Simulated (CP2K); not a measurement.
# COF2 (SMILES O=C(F)F) at Pade/SZV-MOLOPT-SR-GTH (core potential)

What is the vertical electron affinity of COF2 at Pade/SZV-MOLOPT-SR-GTH (core potential)? 

Program for the calculation: CP2K 2026.2.

## 1. The molecule

COF2 has 4 atoms, charge 0, and is taken as a singlet. SMILES: `O=C(F)F`. The coordinates come from a PBE0-D4/def2-TZVP relaxation.

Bond lengths: O1–C2 1.169 Å, C2–F3 1.309 Å, C2–F4 1.309 Å. Angles: O1–C2–F3 126.1°, O1–C2–F4 126.1°, F3–C2–F4 107.8°.

## 2. The energy at Pade/SZV-MOLOPT-SR-GTH (core potential)

Contents of run.inp:

```
&GLOBAL
  PROJECT run
  RUN_TYPE ENERGY
  PRINT_LEVEL MEDIUM
&END GLOBAL

&FORCE_EVAL
  METHOD QUICKSTEP
  &DFT
    BASIS_SET_FILE_NAME BASIS_MOLOPT
    POTENTIAL_FILE_NAME GTH_POTENTIALS
    &QS
      METHOD GPW
      EPS_DEFAULT 1.0E-10
    &END QS
    &MGRID
      CUTOFF 400
      REL_CUTOFF 50
      NGRIDS 4
    &END MGRID
    &POISSON
      PERIODIC NONE
      POISSON_SOLVER WAVELET
    &END POISSON
    &SCF
      SCF_GUESS ATOMIC
      EPS_SCF 1.0E-06
      MAX_SCF 150
      ADDED_MOS 5
      &DIAGONALIZATION
        ALGORITHM STANDARD
      &END DIAGONALIZATION
      &MIXING
        METHOD DIRECT_P_MIXING
        ALPHA 0.4
      &END MIXING
    &END SCF
    &XC
      &XC_FUNCTIONAL PADE
      &END XC_FUNCTIONAL
    &END XC
    &PRINT
      &MOMENTS
        PERIODIC F
        REFERENCE COM
        MAX_MOMENT 1
      &END MOMENTS
      &MO ON
        ENERGIES T
        OCCUPATION_NUMBERS T
        NDIGITS 6
        &EACH
          QS_SCF 0
        &END EACH
        ADD_LAST NUMERIC
      &END MO
      &HIRSHFELD OFF
      &END HIRSHFELD
    &END PRINT
  &END DFT
  &SUBSYS
    &CELL
      ABC 12.1 12.1 12.1
      PERIODIC NONE
    &END CELL
    &COORD
      O     -1.242660    -0.157400     0.153910
      C     -0.091830    -0.011630     0.011370
      F      0.845490    -0.826670     0.424670
      F      0.488990     0.995700    -0.589960
    &END COORD
    &TOPOLOGY
      &CENTER_COORDINATES
      &END CENTER_COORDINATES
    &END TOPOLOGY
    &KIND O
      BASIS_SET SZV-MOLOPT-SR-GTH-q6
      POTENTIAL GTH-PADE-q6
    &END KIND
    &KIND C
      BASIS_SET SZV-MOLOPT-SR-GTH-q4
      POTENTIAL GTH-PADE-q4
    &END KIND
    &KIND F
      BASIS_SET SZV-MOLOPT-SR-GTH-q7
      POTENTIAL GTH-PADE-q7
    &END KIND
  &END SUBSYS
&END FORCE_EVAL
```

On the command line:

```sh
$ OMP_NUM_THREADS=1 cp2k.psmp -i run.inp > run.out 2>&1
```

The log of the run:

```text
CP2K| version string:                                       CP2K version 2026.2
[...]
 GLOBAL| Method name                                                        CP2K
[...]
 GLOBAL| Run type                                                         ENERGY
[...]
 *** WARNING in qs_environment.F:2210 :: More added MOs requested than     ***
 *** available. The full set of unoccupied MOs will be used. Use           ***
 *** 'ADDED_MOS -1' to always use all available MOs and to get rid of this ***
[...]
 DFT| Spin restricted Kohn-Sham (RKS) calculation                            RKS
 DFT| Multiplicity                                                             1
[...]
 DFT| Charge                                                                   0
[...]
 FUNCTIONAL| PADE:
 QS| Method:                                                                 GPW
[...]
 QS| Density cutoff [a.u.]:                                                200.0
[...]
 QS| Relative density cutoff [a.u.]:                                        25.0
[...]
                             - Atoms:                                          4
[...]
                             - Spherical basis functions:                     16
[...]
 Number of electrons:                                                         24
[...]
     1 P_Mix/Diag. 0.40E+00    1.7     1.76056142       -69.9997142725 -7.00E+01
[...]
    13 DIIS/Diag.  0.73E-06    1.2     0.00000070       -69.8414699842 -5.98E-11
  *** SCF run converged in    13 steps ***
[...]
  Overlap energy of the core charge distribution:               0.00000268383628
  Self energy of the core charge distribution:               -180.45973358368303
  Core Hamiltonian energy:                                     51.33485448330886
  Hartree energy:                                              73.41026805867159
  Exchange-correlation energy:                                -14.12686162629145
  Total energy:                                               -69.84146998415777
[...]
                     Mulliken Population Analysis
 #  Atom  Element  Kind  Atomic population                           Net charge
       1     O        1          6.343887                             -0.343887
       2     C        2          3.223485                              0.776515
       3     F        3          7.216327                             -0.216327
       4     F        3          7.216301                             -0.216301
 # Total charge                             24.000000                 -0.000000
[...]
  Dipole moment [Debye]
    X=  0.9481662E+00 Y=  0.1201897E+00 Z= -0.1174815E+00  Total=      0.9629468
 ENERGY| Total FORCE_EVAL ( QS ) energy [hartree]            -69.841469984157769
[...]
```

Run time: 19 s. Hardware: 1 thread of Arm Neoverse V2, shared host; peak memory 1.1 GiB.

## 3. The doublet anion, same level

Contents of molecule.xyz:

```xyz
4

O     -1.242660    -0.157400     0.153910
C     -0.091830    -0.011630     0.011370
F      0.845490    -0.826670     0.424670
F      0.488990     0.995700    -0.589960
```

Contents of mol.inp:

```
&GLOBAL
  PROJECT_NAME mol
  RUN_TYPE ENERGY
  PRINT_LEVEL MEDIUM
&END

&FORCE_EVAL
  METHOD Quickstep
  &DFT
    BASIS_SET_FILE_NAME BASIS_MOLOPT
    POTENTIAL_FILE_NAME GTH_POTENTIALS
    CHARGE -1
    MULTIPLICITY 2
    UKS T
    # Quickstep
    &QS
      METHOD GPW
      EPS_DEFAULT 1.0E-10
    &END
    &MGRID
      CUTOFF 400
      REL_CUTOFF 50
      NGRIDS 4
    &END
    &POISSON
      PERIODIC NONE
      POISSON_SOLVER WAVELET
    &END
    &SCF
      SCF_GUESS ATOMIC
      EPS_SCF 1.0E-06
      MAX_SCF 30
      &OT
        MINIMIZER CG
        PRECONDITIONER FULL_ALL
      &END
      &OUTER_SCF
        EPS_SCF 1.0E-06
        MAX_SCF 10
      &END
    &END
    &XC
      &XC_FUNCTIONAL PADE
      &END
    &END
    &PRINT
      &MOMENTS
        PERIODIC F
        REFERENCE COM
        MAX_MOMENT 1
      &END
      &MO_CUBES
        NLUMO 5
        NHOMO -1
        WRITE_CUBE F
      &END
      &HIRSHFELD OFF
      &END
    &END
  &END
  # structure
  &SUBSYS
    # vacuum box
    &CELL
      ABC 12.1 12.1 12.1
      PERIODIC NONE
    &END
    &TOPOLOGY
      COORD_FILE_NAME molecule.xyz
      COORD_FILE_FORMAT XYZ
      &CENTER_COORDINATES
      &END
    &END
    &KIND O
      BASIS_SET SZV-MOLOPT-SR-GTH-q6
      POTENTIAL GTH-PADE-q6
    &END
    &KIND C
      BASIS_SET SZV-MOLOPT-SR-GTH-q4
      POTENTIAL GTH-PADE-q4
    &END
    &KIND F
      BASIS_SET SZV-MOLOPT-SR-GTH-q7
      POTENTIAL GTH-PADE-q7
    &END
  &END
&END
```

On the command line:

```sh
$ OMP_NUM_THREADS=1 cp2k.psmp mol.inp > mol.out
```

The log of the run:

```text
CP2K| version string:                                       CP2K version 2026.2
[...]
 GLOBAL| Method name                                                        CP2K
[...]
 GLOBAL| Run type                                                         ENERGY
[...]
 DFT| Spin unrestricted (spin-polarized) Kohn-Sham calculation               UKS
 DFT| Multiplicity                                                             2
[...]
 DFT| Charge                                                                  -1
[...]
 FUNCTIONAL| PADE:
 QS| Method:                                                                 GPW
[...]
 QS| Density cutoff [a.u.]:                                                200.0
[...]
 QS| Relative density cutoff [a.u.]:                                        25.0
[...]
                             - Atoms:                                          4
[...]
                             - Spherical basis functions:                     16
[...]
 Number of electrons:                                                         13
[...]
     1 OT CG       0.15E+00    2.0     0.18034139       -68.2996062781 -6.83E+01
[...]
    19 OT CG       0.16E+00    1.8     0.00000055       -69.7608276814 -3.61E-11
  *** SCF run converged in    19 steps ***
[...]
  Overlap energy of the core charge distribution:               0.00000268383628
  Self energy of the core charge distribution:               -180.45973358368303
  Core Hamiltonian energy:                                     54.28769881453190
  Hartree energy:                                              71.31097523967742
  Exchange-correlation energy:                                -14.89977083577272
  Total energy:                                               -69.76082768141016
[...]
                     Mulliken Population Analysis
 #  Atom  Element  Kind  Atomic population (alpha,beta) Net charge  Spin moment
       1     O        1         3.489522     3.149632    -0.639154     0.339890
       2     C        2         2.089337     1.498955     0.411707     0.590382
       3     F        3         3.710582     3.675711    -0.386293     0.034870
       4     F        3         3.710559     3.675702    -0.386261     0.034857
 # Total charge and spin       13.000000    12.000000    -1.000000     1.000000
[...]
  Dipole moment [Debye]
    X=  0.2230219E+01 Y=  0.2826223E+00 Z= -0.2762852E+00  Total=      2.2649690
[...]
 HOMO - LUMO gap [eV] :    7.775244
 ENERGY| Total FORCE_EVAL ( QS ) energy [hartree]            -69.760827681410163
[...]
```

Wall time 63 s (1 thread of Arm Neoverse V2, shared host); peak memory 1.2 GiB.

## 4. Results

At Pade/SZV-MOLOPT-SR-GTH (core potential):

```
                                         quantity         value
                       singlet COF2: total energy  -69.84147 Eh
                      singlet COF2: dipole moment        0.96 D
                        singlet COF2: HOMO energy      -9.86 eV
                        singlet COF2: LUMO energy      -3.74 eV
                      singlet COF2: HOMO–LUMO gap       6.11 eV
                      doublet anion: total energy  -69.76083 Eh
doublet anion: HOMO energy (highest over α and β)       8.26 eV
 doublet anion: LUMO energy (lowest over α and β)       9.86 eV
                              doublet anion: ⟨S²⟩         0.751
vertical electron affinity (to the doublet anion)     -2.194 eV
```

**Reading.** The anion lies 2.19 eV (51 kcal/mol) above the neutral: the electron isn't bound at this level, and such a value depends on the basis. Without diffuse functions anions come out too high. In a minimal basis such a difference can be off by several eV, whatever the method. The HOMO (doublet anion) lies at positive energy, 8.26 eV; only total energies tell whether the electron is bound.
